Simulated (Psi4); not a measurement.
**PHF2 (difluorophosphine) at SCAN/6-311++G(2d,2p) (sweep point 8)**

Aim: the vertical ionisation energy of PHF2 (difluorophosphine) at SCAN/6-311++G(2d,2p) (sweep point 8), from 2 runs. Input form: a Python script.

The results are computed with Psi4 1.11.

### Step 1. The system as given

PHF2 has 4 atoms, charge 0, and is taken as a singlet. As SMILES, `FPF`. The shape is that of a GFN2-xTB optimisation.

Bond lengths: F1–P2 1.617 Å, P2–F3 1.617 Å, P2–H4 1.418 Å. Angles: F1–P2–F3 94.7°, F1–P2–H4 92.6°, F3–P2–H4 92.6°.

### Step 2. The energy at SCAN/6-311++G(2d,2p) (sweep point 8)

Input file run.py:

```python
import psi4

psi4.set_memory(1600000000)
psi4.set_num_threads(1)
psi4.core.set_output_file('f2hp.out', False)

mol = psi4.geometry("""
F      2.26899416     1.14116781    -0.46118766
P     -0.03930630    -0.81828921    -0.86927402
F     -2.22451000     1.25757494    -0.36970602
H     -0.00517785    -1.58045355     1.70016770
units au
symmetry c1
""")

psi4.set_options({
    'basis': '6-311++G(2d,2p)',
    'puream': True,
    'scf_type': 'pk',
    'dft_radial_points': 99,
    'dft_spherical_points': 590,
})

e = psi4.energy("scan")
print(f'total energy {e:.8f} hartree = {e * 27.211386:.5f} eV')
for k, v in sorted(psi4.core.scalar_variables().items()):
    print(f'{k:45s} {v:18.10f}')
```

Command:

```bash
$ python run.py
```

f2hp.out:

```text
[...]
  Running in c1 symmetry.
[...]
  Nuclear repulsion =  116.320293543093484
[...]
  Multiplicity = 1
[...]
  Nalpha       = 17
  Nbeta        = 17
[...]
    Number of basis functions: 99
[...]
   @RKS iter   1:  -541.64623147247949   -2.38406e-01   5.74454e-03 DIIS/ADIIS
[...]
   @RKS iter   8:  -541.72761868586599   -1.92108e-08   6.42091e-07 DIIS
[...]
    Orbital Energies [Eh]
    ---------------------
    Doubly Occupied:
       1A    -76.888220     2A    -24.508627     3A    -24.508604
       4A     -6.573743     5A     -4.723400     6A     -4.719760
       7A     -4.711477     8A     -1.202197     9A     -1.169866
      10A     -0.629613    11A     -0.495561    12A     -0.482362
      13A     -0.451932    14A     -0.406081    15A     -0.391520
      16A     -0.388563    17A     -0.270611
[...]
  @RKS Final Energy:  -541.72761868586599
   => Energetics <=
    Nuclear Repulsion Energy =            116.3202935430934843
    One-Electron Energy =                -982.6001107284857881
    Two-Electron Energy =                 369.1249473868871291
    DFT Exchange-Correlation Energy =     -44.5727488873608166
    Empirical Dispersion Energy =           0.0000000000000000
    VV10 Nonlocal Energy =                  0.0000000000000000
    Total Energy =                       -541.7276186858659912
[...]
 Multipole Moments:
 ------------------------------------------------------------------------------------
     Multipole            Electronic (a.u.)      Nuclear  (a.u.)        Total (a.u.)
 ------------------------------------------------------------------------------------
 L = 1.  Multiply by 2.5417464519 to convert [e a0] to [Debye]
 Dipole X            :         -0.0040294           -0.0109748           -0.0150042
 Dipole Y            :          0.6769314           -1.3196850           -0.6427536
 Dipole Z            :         -1.0129764            1.1019271            0.0889507
 Magnitude           :                                                    0.6490528
[...]
```

On the terminal:

```text
total energy -541.72761869 hartree = -14741.15934 eV
CURRENT ENERGY                                   -541.7276186859
CURRENT REFERENCE ENERGY                         -541.7276186859
DD SOLVATION ENERGY                                 0.0000000000
DFT FUNCTIONAL TOTAL ENERGY                      -541.7276186859
DFT TOTAL ENERGY                                 -541.7276186859
DFT VV10 ENERGY                                     0.0000000000
DFT XC ENERGY                                     -44.5727488874
GRID ELECTRONS ALPHA                               16.9999996816
GRID ELECTRONS BETA                                16.9999996816
GRID ELECTRONS TOTAL                               33.9999993632
NUCLEAR REPULSION ENERGY                          116.3202935431
ONE-ELECTRON ENERGY                              -982.6001107285
PCM POLARIZATION ENERGY                             0.0000000000
PE ENERGY                                           0.0000000000
SCF ITERATION ENERGY                             -541.7276186859
SCF ITERATIONS                                      8.0000000000
SCF TOTAL ENERGY                                 -541.7276186859
TWO-ELECTRON ENERGY                               369.1249473869
XC GRID RADIAL POINTS                              99.0000000000
XC GRID SPHERICAL POINTS                          590.0000000000
XC GRID TOTAL POINTS                           228092.0000000000
```

Wall time 14 s (1 thread of Intel Xeon Platinum 8488C (Sapphire Rapids), shared host); peak memory 0.71 GiB.

### Step 3. The doublet cation, same level

Input file f2hp.py:

```python
import psi4

psi4.set_memory(1600000000)
psi4.set_num_threads(1)
psi4.core.set_output_file('f2hp.out', False)

mol = psi4.geometry("""
1 2
F      2.26899416     1.14116781    -0.46118766
P     -0.03930630    -0.81828921    -0.86927402
F     -2.22451000     1.25757494    -0.36970602
H     -0.00517785    -1.58045355     1.70016770
units au
symmetry c1
""")

psi4.set_options({
    'basis': '6-311++G(2d,2p)',
    'reference': 'uks',
    'puream': True,
    'scf_type': 'pk',
    'dft_radial_points': 99,
    'dft_spherical_points': 590,
    'maxiter': 150,
})

energy_value = psi4.energy('scan')
print(f'total energy {energy_value:.8f} hartree = {energy_value * 27.211386:.5f} eV')
for k, v in sorted(psi4.core.scalar_variables().items()):
    print(f'{k:45s} {v:18.10f}')
```

Command:

```bash
$ python f2hp.py
```

f2hp.out:

```text
[...]
  Running in c1 symmetry.
[...]
  Nuclear repulsion =  116.320293543093484
[...]
  Multiplicity = 2
[...]
  Nalpha       = 17
  Nbeta        = 16
[...]
    Number of basis functions: 99
[...]
   @UKS iter   1:  -541.24342101862271    1.64404e-01   5.14852e-03 ADIIS/DIIS
[...]
   @UKS iter  10:  -541.32240807911489   -1.10086e-08   3.37893e-07 DIIS
[...]
   @S^2 Observed:                7.569568282E-01
[...]
    Orbital Energies [Eh]
    ---------------------
    Alpha Occupied:
       1A    -77.251297     2A    -24.811146     3A    -24.811129
       4A     -6.930036     5A     -5.078358     6A     -5.077074
       7A     -5.073777     8A     -1.494664     9A     -1.461057
      10A     -0.941477    11A     -0.783719    12A     -0.783128
      13A     -0.748584    14A     -0.696121    15A     -0.686189
      16A     -0.669052    17A     -0.613133
    Alpha Virtual:
      18A     -0.368234    19A     -0.349449    20A     -0.198879
      21A     -0.117455    22A     -0.091283    23A     -0.083730
      24A     -0.078752    25A     -0.060306    26A     -0.053272
[...]
  @UKS Final Energy:  -541.32240807911489
   => Energetics <=
    Nuclear Repulsion Energy =            116.3202935430934843
    One-Electron Energy =                -972.0303266256238430
    Two-Electron Energy =                 358.5830401437290220
    DFT Exchange-Correlation Energy =     -44.1954151403135214
    Empirical Dispersion Energy =           0.0000000000000000
    VV10 Nonlocal Energy =                  0.0000000000000000
    Total Energy =                       -541.3224080791148936
[...]
 Multipole Moments:
 ------------------------------------------------------------------------------------
     Multipole            Electronic (a.u.)      Nuclear  (a.u.)        Total (a.u.)
 ------------------------------------------------------------------------------------
 L = 1.  Multiply by 2.5417464519 to convert [e a0] to [Debye]
 Dipole X            :         -0.0290476           -0.0109748           -0.0400223
 Dipole Y            :         -0.2226028           -1.3196850           -1.5422878
 Dipole Z            :         -1.1108835            1.1019271           -0.0089564
 Magnitude           :                                                    1.5428330
[...]
```

Standard output:

```text
total energy -541.32240808 hartree = -14730.13300 eV
CURRENT ENERGY                                   -541.3224080791
CURRENT REFERENCE ENERGY                         -541.3224080791
DD SOLVATION ENERGY                                 0.0000000000
DFT FUNCTIONAL TOTAL ENERGY                      -541.3224080791
DFT TOTAL ENERGY                                 -541.3224080791
DFT VV10 ENERGY                                     0.0000000000
DFT XC ENERGY                                     -44.1954151403
GRID ELECTRONS ALPHA                               16.9999996639
GRID ELECTRONS BETA                                15.9999996967
GRID ELECTRONS TOTAL                               32.9999993606
NUCLEAR REPULSION ENERGY                          116.3202935431
ONE-ELECTRON ENERGY                              -972.0303266256
PCM POLARIZATION ENERGY                             0.0000000000
PE ENERGY                                           0.0000000000
SCF ITERATION ENERGY                             -541.3224080791
SCF ITERATIONS                                     10.0000000000
SCF TOTAL ENERGY                                 -541.3224080791
TWO-ELECTRON ENERGY                               358.5830401437
XC GRID RADIAL POINTS                              99.0000000000
XC GRID SPHERICAL POINTS                          590.0000000000
XC GRID TOTAL POINTS                           228092.0000000000
```

Run time: 23 s. Hardware: 1 thread of Intel Xeon Platinum 8488C (Sapphire Rapids), shared host; peak memory 0.72 GiB.

### Step 4. Outcome

Level: SCAN/6-311++G(2d,2p) (sweep point 8).

```
                                          quantity          value
                        singlet PHF2: total energy  -541.72762 Eh
                       singlet PHF2: dipole moment         1.65 D
                         singlet PHF2: HOMO energy       -7.36 eV
                         singlet PHF2: LUMO energy       -1.86 eV
                       singlet PHF2: HOMO–LUMO gap        5.50 eV
                      doublet cation: total energy  -541.32241 Eh
doublet cation: HOMO energy (highest over α and β)      -16.68 eV
 doublet cation: LUMO energy (lowest over α and β)      -14.51 eV
                              doublet cation: ⟨S²⟩          0.757
vertical ionisation energy (to the doublet cation)      11.026 eV
```

**Reading.** The vertical ionisation energy comes to 11.03 eV (1064 kJ/mol). −ε(HOMO) before ionisation, 7.36 eV, is 3.66 eV below this ionisation energy.
